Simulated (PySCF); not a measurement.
## Curvature of the energy in the electron number along the halogens

Calculated with PySCF 2.14, in def2-SVP, non-relativistic, def2-SVP with the def2 core potential (28 electrons), ECP, def2-SVP with the def2 core potential (60 electrons), ECP: one orbital is emptied in steps, and each cell gives the departure of E from the straight line at half an electron, in eV (from a cubic fit). The exact functional gives zero.

```csv
species,orbital,LDA,PBE,r2SCAN,PBE0,BHandHLYP,LC-wPBE,wB97X,UHF
F,2p beta,-2.08,-2.00,-1.77,-1.34,-0.73,-0.67,-0.68,0.58
Cl,3p beta,-1.36,-1.31,-1.20,-0.92,-0.58,-0.19,-0.31,0.23
Br,4p beta,-1.20,-1.15,-1.06,-0.81,-0.52,-0.11,-0.24,0.20
I,5p beta,-1.03,-0.99,-0.90,-0.70,-0.45,-0.03,-0.18,0.17
At,6p beta,-0.98,-0.94,-0.85,-0.67,-0.44,-0.02,-0.18,0.15
```

Task: How does the mean departure depend on the functional?

Result: LDA -1.33 eV; PBE -1.28 eV; r2SCAN -1.16 eV; PBE0 -0.89 eV; BHandHLYP -0.54 eV; LC-wPBE -0.21 eV; wB97X -0.32 eV; UHF 0.27 eV. Semilocal functionals are convex (delocalisation error), Hartree-Fock is concave or straight, and exact exchange removes curvature roughly in proportion to its share, so among the functionals the range-separated hybrids usually come closest to zero.

No spin-orbit coupling is included.

Timing: 24 of the runs behind this (PySCF) needed 0.03 to 4.3 s of wall time each (median 1.4 s), on one thread of various AMD EPYC and Arm Neoverse processors. The hosts were shared, so the times are rough.
